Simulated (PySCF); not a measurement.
# C2H4NS− (SMILES [H]/N=C\C[S-]) at B3LYP/def2-SVP

Aim: the vertical singlet–triplet gap of C2H4NS− at B3LYP/def2-SVP, from 2 runs. Input form: a Python script.

Program for the calculation: PySCF 2.14.0.

## 1. Starting point

C2H4NS− has 8 atoms, charge -1, and is taken as a singlet. As SMILES, `[H]/N=C\C[S-]`. The shape is that of a GFN2-xTB optimisation. This is one conformer, not always the lowest.

Bond lengths: N1–C2 1.277 Å, C2–C3 1.472 Å, C3–S4 1.819 Å, N1–H5 1.025 Å, C2–H6 1.087 Å, C3–H7 1.096 Å, C3–H8 1.097 Å. Angles: N1–C2–C3 129.0°, C2–C3–S4 96.8°, N1–C2–H6 115.7°, C3–C2–H6 115.0°, C2–N1–H5 111.9°, C2–C3–H7 114.3°, C2–C3–H8 113.5°, S4–C3–H7 110.4°, S4–C3–H8 110.8°, H7–C3–H8 110.2°.

## 2. The energy at B3LYP/def2-SVP

The input, run.py:

```python
# N=CC[S-]
from pyscf import gto, dft

mol = gto.M(
    atom=[
    ('N', (-0.126350, 1.637600, -0.346900)),
    ('C', (-0.042310, 0.600290, 0.393890)),
    ('C', (0.256120, -0.789980, 0.012520)),
    ('S', (-1.450650, -1.411140, 0.104050)),
    ('H', (0.109680, 1.431140, -1.322410)),
    ('H', (-0.296530, 0.745830, 1.441130)),
    ('H', (0.896890, -1.325360, 0.722690)),
    ('H', (0.653160, -0.888380, -1.004960)),
],
    max_memory=1860,
    verbose=3,
    charge=-1,
    spin=0,
    basis='def2-svp',
)

mf = dft.RKS(mol, xc='b3lyp')
mf.grids.level = 8
mf.conv_tol = 1e-10
mf.kernel()
if not mf.converged:
    mf = mf.newton().run(mf.mo_coeff, mf.mo_occ)

energy = mf.e_tot
print('E = %.10f Eh' % energy)
```

Run with:

```sh
OMP_NUM_THREADS=1 python run.py
```

Output:

```text
converged SCF energy = -531.342925189034
E = -531.3429251890 Eh
```

It took 36 s on 1 thread of Intel Xeon Platinum 8259CL at 2.50GHz (Skylake/Cascade Lake), shared host; peak memory 0.43 GiB.

## 3. The triplet, same level

The input, input.py:

```python
from pyscf import gto, dft

mol = gto.M(
    atom='''
N     -0.126350     1.637600    -0.346900
C     -0.042310     0.600290     0.393890
C      0.256120    -0.789980     0.012520
S     -1.450650    -1.411140     0.104050
H      0.109680     1.431140    -1.322410
H     -0.296530     0.745830     1.441130
H      0.896890    -1.325360     0.722690
H      0.653160    -0.888380    -1.004960
''',
    basis='def2-svp',
    charge=-1,
    max_memory=1860,
    verbose=3,
    spin=2,
)

ks = dft.UKS(mol, xc='b3lyp')
ks.conv_tol = 1e-10
ks.grids.level = 8
ks.kernel()
if not ks.converged:
    ks = ks.newton().run(ks.mo_coeff, ks.mo_occ)

energy = ks.e_tot
print('E(%s) = %.9f' % ('B3LYP', energy))
```

Run with:

```sh
OMP_NUM_THREADS=1 python input.py
```

Output:

```text
WARN: HOMO -0.0795313974279717 >= LUMO -0.262085461570439

WARN: HOMO 0.236580434583798 >= LUMO 0.168998181260396

WARN: HOMO 0.173087276788145 >= LUMO 0.0999359770832062

WARN: HOMO 0.159364348445847 >= LUMO 0.0541816727397606

WARN: HOMO 0.161837347490722 >= LUMO 0.0698138970989901

WARN: HOMO 0.156248855994114 >= LUMO 0.0740315158660416

WARN: HOMO 0.154885744844832 >= LUMO 0.0741922722190607

WARN: HOMO 0.153207506388521 >= LUMO 0.0754888483402012

WARN: HOMO 0.152797728775453 >= LUMO 0.0754706048363998

WARN: HOMO 0.152558335815888 >= LUMO 0.0756115736902081

WARN: HOMO 0.152347655356829 >= LUMO 0.0755646754867185

WARN: HOMO 0.152307446306064 >= LUMO 0.0754999812904824

WARN: HOMO 0.152361624327175 >= LUMO 0.0754406215510501

WARN: HOMO 0.152290325341367 >= LUMO 0.0754862567916335

WARN: HOMO 0.152342392968619 >= LUMO 0.0754616196843449

WARN: HOMO 0.152338905414667 >= LUMO 0.0754696659653056

WARN: HOMO 0.152341665166027 >= LUMO 0.0754730875382523

WARN: HOMO 0.152342526569435 >= LUMO 0.0754735102552733

WARN: HOMO 0.152342883379814 >= LUMO 0.0754733743911871

WARN: HOMO 0.152343335659475 >= LUMO 0.075473676570899

converged SCF energy = -531.214014256386  <S^2> = 2.0061493  2S+1 = 3.0040967
E(B3LYP) = -531.214014256
```

Run time: 94 s. Hardware: 1 thread of Intel Xeon Platinum 8259CL at 2.50GHz (Skylake/Cascade Lake), shared host; peak memory 0.45 GiB.

## 4. Outcome

At B3LYP/def2-SVP:

```
                                                      quantity          value
                                         singlet: total energy  -531.34293 Eh
                                          singlet: HOMO energy        0.96 eV
                                          singlet: LUMO energy        5.62 eV
singlet: HOMO–LUMO gap (to an unbound level, set by the basis)        4.66 eV
                                         triplet: total energy  -531.21401 Eh
                   triplet: HOMO energy (highest over α and β)        4.15 eV
                                                 triplet: ⟨S²⟩          2.006
              vertical energy of the triplet above the singlet       3.508 eV
```

**Reading.** At this shape the triplet lies 3.51 eV (338 kJ/mol) above the singlet. For an anion a state so high probably lies above electron detachment. Mulliken charges (singlet) run from -0.67 on S4 to +0.07 on C3. The HOMO (singlet) lies at positive energy, 0.96 eV; only total energies tell whether the electron is bound. Mulliken charges (triplet) run from -0.38 on S4 to +0.06 on C3. The HOMO (triplet) lies at positive energy, 4.15 eV; only total energies tell whether the electron is bound.
